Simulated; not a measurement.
Born–Oppenheimer molecular dynamics of BH₈NSi (11 atoms, charge 0, multiplicity 1). It starts at the highest image of a converged band. Of that band: Neighbouring images differ by up to 2.1 eV, so the band resolves the path poorly. A vibrational analysis at the climbing image gives one clearly imaginary mode, 1499i cm⁻¹: a first-order saddle point.

The calculation used RKS B3LYP-D4/6-31G* in the program.

```
ensemble                      : NVE (velocity Verlet)
time step                     : 0.5 fs
steps asked                   : 200
starting velocities drawn for : 100 K
seed                          : 11049
```

Frames 5 fs apart, positions in Å, forces in eV/Å.

Velocities at 20 fs (Å/ps):

```
B -1.79 13.01 -7.75
N 7.26 9.56 16.01
H -2.60 -23.97 -45.42
H -47.07 -33.89 -44.16
H -14.83 -9.41 15.29
H 8.34 -5.45 -2.68
Si -1.25 -4.22 -3.52
H -11.14 33.34 14.43
H -0.47 -13.04 -1.73
H 7.56 -25.16 18.10
H 13.27 -77.17 4.89
```

```xyz
11
Properties=species:S:1:pos:R:3:forces:R:3 time_fs=20 energy_less_start_eV=-1.262 T=1183
B -0.312 0.347 0.420 0.31 0.00 0.68
N 0.401 -0.225 1.961 -0.15 -4.06 -1.43
H -0.269 -0.792 2.485 -0.76 0.25 -0.23
H 1.113 -0.993 1.800 -0.63 1.11 -0.50
H 0.414 -0.155 -0.408 0.27 0.50 0.12
H -1.355 -0.285 0.343 0.06 0.51 0.40
Si -0.404 2.422 0.601 -0.55 -0.30 -0.63
H -0.997 2.951 -0.671 0.11 0.05 -0.03
H -1.346 3.004 1.622 0.11 -0.27 0.13
H 0.847 3.225 0.801 0.13 -0.24 0.03
H 0.826 0.255 2.688 1.11 2.44 1.46
11
Properties=species:S:1:pos:R:3:forces:R:3 time_fs=25 energy_less_start_eV=-0.791 T=781
B -0.320 0.412 0.391 0.22 -0.23 0.69
N 0.430 -0.215 2.022 -0.21 -1.75 0.88
H -0.370 -0.830 2.289 0.19 1.43 1.04
H 0.877 -1.007 1.548 1.42 0.64 0.21
H 0.411 -0.156 -0.355 0.61 0.36 -0.33
H -1.322 -0.253 0.383 -0.36 0.27 0.38
Si -0.413 2.401 0.581 -0.38 0.60 -0.39
H -1.029 3.115 -0.602 0.34 -0.18 -0.01
H -1.339 2.908 1.639 0.04 -0.22 0.30
H 0.896 3.075 0.891 -0.05 -0.11 -0.10
H 1.027 0.117 2.907 -1.82 -0.81 -2.68
11
Properties=species:S:1:pos:R:3:forces:R:3 time_fs=30 energy_less_start_eV=-0.708 T=709
B -0.323 0.470 0.375 0.48 -1.36 -0.18
N 0.450 -0.243 2.076 -3.00 -1.31 -5.46
H -0.461 -0.608 2.307 0.10 -0.38 0.70
H 0.883 -0.847 1.361 0.04 -0.09 1.20
H 0.516 -0.063 -0.356 -0.51 0.39 0.20
H -1.350 -0.154 0.504 0.14 0.00 -0.14
Si -0.425 2.385 0.558 0.01 1.54 0.78
H -0.987 3.239 -0.538 0.21 -0.19 -0.15
H -1.319 2.760 1.715 0.12 -0.09 -0.05
H 0.935 2.904 0.957 -0.17 0.16 -0.20
H 1.007 -0.040 2.802 2.59 1.33 3.31
11
Properties=species:S:1:pos:R:3:forces:R:3 time_fs=35 energy_less_start_eV=-0.153 T=233
B -0.317 0.500 0.359 -0.35 -1.08 0.40
N 0.443 -0.280 2.085 1.62 2.71 2.86
H -0.491 -0.438 2.475 0.85 -1.11 -0.59
H 0.946 -0.762 1.373 -0.47 -1.72 -0.08
H 0.544 0.098 -0.340 0.09 -0.60 -0.45
H -1.356 -0.060 0.594 0.23 -0.44 -0.51
Si -0.436 2.381 0.541 0.27 1.64 1.49
H -0.898 3.321 -0.510 -0.06 -0.05 -0.21
H -1.275 2.597 1.783 -0.01 0.30 -0.26
H 0.941 2.771 0.980 0.04 0.46 -0.12
H 1.167 -0.055 2.910 -2.20 -0.10 -2.52
11
Properties=species:S:1:pos:R:3:forces:R:3 time_fs=40 energy_less_start_eV=-0.503 T=535
B -0.314 0.505 0.348 0.56 -1.31 -0.06
N 0.453 -0.284 2.108 -2.44 -1.03 -5.04
H -0.407 -0.524 2.558 -0.40 -0.71 0.14
H 0.862 -0.989 1.464 -0.71 0.14 1.16
H 0.562 0.144 -0.400 -0.31 -0.51 0.08
H -1.324 -0.070 0.571 -0.21 -0.66 -0.44
Si -0.446 2.392 0.537 0.72 1.40 1.19
H -0.821 3.382 -0.522 -0.19 -0.24 0.07
H -1.237 2.505 1.799 -0.30 0.64 -0.04
H 0.950 2.740 0.973 -0.03 0.46 -0.06
H 1.086 -0.006 2.736 3.31 1.82 3.00
11
Properties=species:S:1:pos:R:3:forces:R:3 time_fs=45 energy_less_start_eV=-0.579 T=599
B -0.303 0.480 0.338 -0.07 -1.91 0.05
N 0.449 -0.287 2.092 0.06 -0.26 0.77
H -0.331 -0.714 2.648 0.33 1.92 0.32
H 0.685 -1.235 1.751 1.60 0.88 -0.36
H 0.525 0.073 -0.452 -0.12 -0.08 0.32
H -1.312 -0.208 0.445 0.35 0.25 -0.19
Si -0.449 2.414 0.543 0.81 0.47 1.18
H -0.788 3.393 -0.527 -0.31 -0.19 -0.05
H -1.260 2.559 1.797 -0.17 0.58 -0.15
H 0.951 2.814 0.952 -0.16 0.25 0.02
H 1.231 0.205 2.737 -2.32 -1.89 -1.90
11
Properties=species:S:1:pos:R:3:forces:R:3 time_fs=50 energy_less_start_eV=-1.031 T=987
B -0.293 0.417 0.330 -0.26 -0.70 0.61
N 0.436 -0.305 2.072 -3.22 -3.37 -1.98
H -0.232 -0.539 2.808 -0.69 0.89 -0.15
H 0.803 -1.268 1.974 0.29 0.65 -0.86
H 0.479 -0.026 -0.447 0.79 0.08 -0.12
H -1.249 -0.308 0.279 -0.37 0.28 0.27
Si -0.446 2.440 0.559 0.40 -0.42 0.90
H -0.826 3.357 -0.546 -0.25 -0.19 -0.22
H -1.321 2.742 1.758 0.10 0.14 -0.29
H 0.919 2.949 0.937 -0.05 0.07 0.09
H 1.114 0.184 2.506 3.26 2.57 1.74
11
Properties=species:S:1:pos:R:3:forces:R:3 time_fs=55 energy_less_start_eV=-0.823 T=808
B -0.285 0.335 0.334 0.70 -0.15 0.36
N 0.399 -0.346 2.041 2.69 4.06 1.29
H -0.214 -0.171 2.890 0.53 -1.38 -1.30
H 1.004 -1.183 2.035 -1.32 -0.38 0.21
H 0.575 -0.093 -0.439 -0.08 0.55 0.53
H -1.258 -0.344 0.168 -0.34 0.23 0.34
Si -0.439 2.462 0.582 -0.06 -0.64 -0.11
H -0.915 3.269 -0.605 0.13 -0.40 0.05
H -1.366 2.961 1.661 0.07 -0.26 0.03
H 0.874 3.099 0.941 0.04 -0.11 0.02
H 1.232 0.366 2.365 -2.35 -1.52 -1.41
11
Properties=species:S:1:pos:R:3:forces:R:3 time_fs=60 energy_less_start_eV=-0.944 T=912
B -0.267 0.251 0.347 -0.40 0.55 0.96
N 0.396 -0.338 2.020 -1.29 -0.47 -2.18
H -0.169 -0.056 2.783 -1.04 -0.58 1.21
H 0.939 -1.188 2.118 -0.52 -0.48 0.21
H 0.675 -0.051 -0.334 -0.04 0.08 -0.08
H -1.328 -0.321 0.134 0.52 0.29 0.18
Si -0.433 2.480 0.604 -0.26 -0.80 -0.37
H -0.978 3.096 -0.660 0.33 -0.21 -0.01
H -1.394 3.123 1.569 0.01 -0.44 0.23
H 0.836 3.223 0.947 0.02 -0.24 -0.14
H 1.032 0.375 1.976 2.67 2.30 -0.03
11
Properties=species:S:1:pos:R:3:forces:R:3 time_fs=65 energy_less_start_eV=-0.458 T=495
B -0.253 0.180 0.382 0.47 1.56 1.32
N 0.390 -0.308 1.973 -0.28 1.31 -0.35
H -0.237 -0.093 2.783 0.83 0.65 -1.03
H 0.740 -1.261 2.222 0.43 0.96 -1.06
H 0.757 0.016 -0.244 -0.30 -0.22 -0.51
H -1.317 -0.248 0.138 -0.31 -0.44 -0.23
Si -0.429 2.490 0.624 -0.37 -1.09 -0.34
H -0.968 2.877 -0.718 0.26 0.13 -0.09
H -1.419 3.183 1.526 0.00 -0.41 0.16
H 0.807 3.296 0.922 0.12 -0.17 -0.18
H 1.062 0.502 1.639 -0.85 -2.29 2.32
11
Properties=species:S:1:pos:R:3:forces:R:3 time_fs=70 energy_less_start_eV=-0.833 T=815
B -0.233 0.142 0.442 -0.07 1.95 -0.10
N 0.371 -0.267 1.915 -2.36 -1.30 -0.80
H -0.210 0.016 2.670 -0.48 0.81 0.86
H 0.647 -1.206 2.122 0.56 -1.03 -0.26
H 0.767 0.037 -0.256 -0.65 -0.21 -0.14
H -1.330 -0.255 0.108 0.50 -0.22 0.25
Si -0.428 2.491 0.640 -0.19 -1.62 -0.85
H -0.896 2.685 -0.785 0.12 0.38 0.27
H -1.446 3.151 1.522 -0.06 -0.14 0.06
H 0.803 3.326 0.856 0.07 -0.10 -0.06
H 1.107 0.328 1.732 2.57 1.49 0.77
11
Properties=species:S:1:pos:R:3:forces:R:3 time_fs=75 energy_less_start_eV=-0.638 T=649
B -0.214 0.148 0.499 -0.35 2.82 -1.67
N 0.338 -0.234 1.855 4.32 0.46 2.81
H -0.204 0.229 2.628 0.30 -1.59 -0.53
H 0.628 -1.253 1.945 -1.23 0.95 0.60
H 0.650 0.009 -0.316 0.18 -0.10 -0.20
H -1.260 -0.320 0.133 -0.03 -0.12 0.58
Si -0.428 2.478 0.650 0.10 -1.83 -0.92
H -0.802 2.583 -0.800 -0.22 0.53 0.12
H -1.484 3.084 1.531 0.04 0.06 -0.08
H 0.814 3.329 0.778 -0.11 -0.13 0.18
H 1.362 0.239 2.026 -3.00 -1.06 -0.87
```

Of the whole run (100 fs, mean temperature of the second half 860 K): The conserved energy stayed within 0.47 meV per atom of its start (net change -0.14 meV per atom), so the integration is sound. The kinetic energy rose, since the run started high on the potential surface and went downhill. A run of 0.1 ps of so small a system gives no equilibrium averages. The orbitals stay closed-shell, which can raise the energy where a bond breaks towards radicals; this wasn't checked here.

The run took 8.3 min on 1 thread of Arm Neoverse V1, with other jobs on the host, peak memory 0.12 GiB.
